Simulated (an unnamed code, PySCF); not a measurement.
Species: C₅H₁₂O (charge 0, singlet). SMILES: C(C)(CCO)C
Geometry from a B3LYP-D3(BJ)/def2-TZVP (unnamed code) optimisation:
```
C
H 1 1.0970
C 1 1.5290 2 107.78
H 3 1.0918 1 111.33 2 60.29
H 3 1.0919 4 108.03 1 122.37
H 3 1.0935 4 107.74 5 116.12
C 1 1.5304 2 107.94 3 -119.37
H 7 1.0908 1 112.21 2 -56.72
H 7 1.0919 8 107.54 1 -122.16
H 7 1.0938 8 107.79 9 -115.87
C 1 1.5327 2 107.78 3 118.91
H 11 1.0935 1 109.31 2 -64.35
H 11 1.0949 12 106.60 1 118.41
C 11 1.5165 12 107.64 13 116.62
H 14 1.0956 11 110.71 12 -172.91
H 14 1.0985 15 107.75 11 119.96
O 14 1.4273 15 110.27 16 120.76
H 17 0.9623 14 108.80 15 -56.14
```


Property: enthalpy of formation at 298 K (from the atomisation energy, B3LYP-D3(BJ)/def2-TZVP harmonic zero-point and thermal terms from PySCF, and the atoms' enthalpies of formation in the G2/97 table; no spin-orbit terms, and no core term in the frozen-core levels), in kcal/mol. Valence correlation only, unless marked. UHF or UKS for open shells. Spin-orbit coupling is left out. Non-relativistic. The coupled-cluster limit lacks core correlation, which all-electron functionals hold. Basis-set limits of correlation are two-point, X^-3; Hartree-Fock from the larger set.

| level | program | enthalpy of formation at 298 K (kcal/mol) | minus last row |
|---|---|---|---|
| HF/STO-3G | unnamed code | 71.4 | 140.5 |
| HF/cc-pVQZ | unnamed code | 355.9 | 425.0 |
| revPBE-D3(BJ)/def2-TZVPD | unnamed code + dftd3 | -56.6 | 12.5 |
| revPBE/def2-TZVPD | unnamed code | -34.4 | 34.7 |
| r2SCAN/def2-TZVPD | unnamed code | -67.5 | 1.6 |
| PBE0-D4/def2-TZVP | unnamed code + dftd4 | -75.7 | -6.6 |
| BHLYP-D4/def2-TZVPD | unnamed code + dftd4 | -27.1 | 42.0 |
| r2SCANh/def2-TZVPD | unnamed code | -60.6 | 8.5 |
| HSE06/def2-TZVPD | unnamed code | -71.6 | -2.5 |
| MP2/cc-pVDZ | unnamed code | 30.1 | 99.2 |
| MP2/CBS(cc-pVTZ,cc-pVQZ) | unnamed code | -88.5 | -19.4 |
| RI-MP2/aug-cc-pVTZ | unnamed code | -58.3 | 10.8 |
| SCS-MP2/STO-3G | unnamed code | -94.1 | -25.0 |
| SCS-MP2/aug-cc-pVDZ | unnamed code | 18.5 | 87.6 |
| SCS-MP2/cc-pVDZ | unnamed code | 38.4 | 107.5 |
| SCS-MP2/aug-cc-pVTZ | unnamed code | -54.3 | 14.8 |
| CCSD/cc-pVDZ | unnamed code | 58.6 | 127.7 |
| CCSD/aug-cc-pVTZ | unnamed code | -20.4 | 48.7 |
| CCSD/CBS(cc-pVTZ,cc-pVQZ) | unnamed code | -46.4 | 22.7 |
| CCSD(T)/cc-pVDZ | unnamed code | 44.6 | 113.7 |
| CCSD(T)/CBS(cc-pVTZ,cc-pVQZ) | unnamed code | -69.1 | 0.0 |
